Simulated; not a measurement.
## Which is lower?

The two ends of one reaction step of C3H7NO, closed shell (PBE0-D4/def2-TZVP).

A:

H1  (0.343, -2.292, -1.296)
C2  (0.876, -1.490, -0.791)
C3  (-0.099, -0.482, -0.286)
O4  (0.553, 0.524, 0.346)
C5  (-0.231, 1.565, 0.885)
N6  (-1.345, -0.607, -0.455)
H7  (1.578, -1.018, -1.482)
H8  (1.459, -1.896, 0.038)
H9  (-0.800, 2.081, 0.105)
H10  (0.466, 2.265, 1.342)
H11  (-0.920, 1.191, 1.649)
H12  (-1.878, 0.160, -0.054)
(Å)

B:

| atom | x (Å) | y (Å) | z (Å) |
| --- | --- | --- | --- |
| H1 | -1.2986 | -1.4117 | -1.1578 |
| C2 | 1.1923 | -1.3208 | -0.5051 |
| C3 | 0.2611 | -0.3709 | -0.4243 |
| O4 | 0.5858 | 0.8681 | 0.0265 |
| C5 | -0.2027 | 1.3721 | 1.0916 |
| N6 | -1.0812 | -0.5149 | -0.7528 |
| H7 | 0.9813 | -2.2695 | -0.9793 |
| H8 | 2.1779 | -1.1421 | -0.1022 |
| H9 | -1.2415 | 1.5395 | 0.7968 |
| H10 | 0.2493 | 2.3207 | 1.3788 |
| H11 | -0.1837 | 0.6858 | 1.9444 |
| H12 | -1.4400 | 0.2437 | -1.3166 |

Basis: def2-TZVPP; cores frozen in the correlated methods. B3LYP uses VWN-RPA correlation.

Task: Which structure is lower at CCSD(T), and by how much? (Judge from chemistry; the value comes from the calculation.)

Result: The calculation gives: A, by 59.9 kJ/mol (electronic energy, against the other). By their contacts, A is C₃H₇NO (COC(C)=N) and B is C₃H₇NO (C=C(N)OC).

All methods give the same order:

| method | E(B) − E(A) (kJ/mol) |
| --- | --- |
| SPW92 | 49.6 |
| PBE-D4 | 56.0 |
| BLYP-D4 | 55.4 |
| r2SCAN-D4 | 57.5 |
| B97M-V | 59.3 |
| PBE0-D4 | 54.4 |
| B3LYP-D4 | 53.9 |
| r2SCAN0-D4 | 55.3 |
| BHLYP-D4 | 53.1 |
| CAM-B3LYP-D4 | 54.2 |
| wB97X-V | 59.0 |
| wB97M-V | 55.5 |
| B2PLYP | 57.8 |
| PBE-QIDH | 57.4 |
| RPA on PBE | 62.5 |
| HF | 57.2 |
| MP2 | 59.6 |
| CCSD | 58.5 |
| CCSD(T) | 59.9 |

The T1 diagnostic stays at or below 0.013.

For scale, one of the runs: CCSD(T)/def2-TZVPP, 253 basis functions (an equivalent command: `dft run in.yaml --threads 4`). The run took 2.2 min on 4 CPU threads (shared host), with 6 GiB of host memory at its peak.
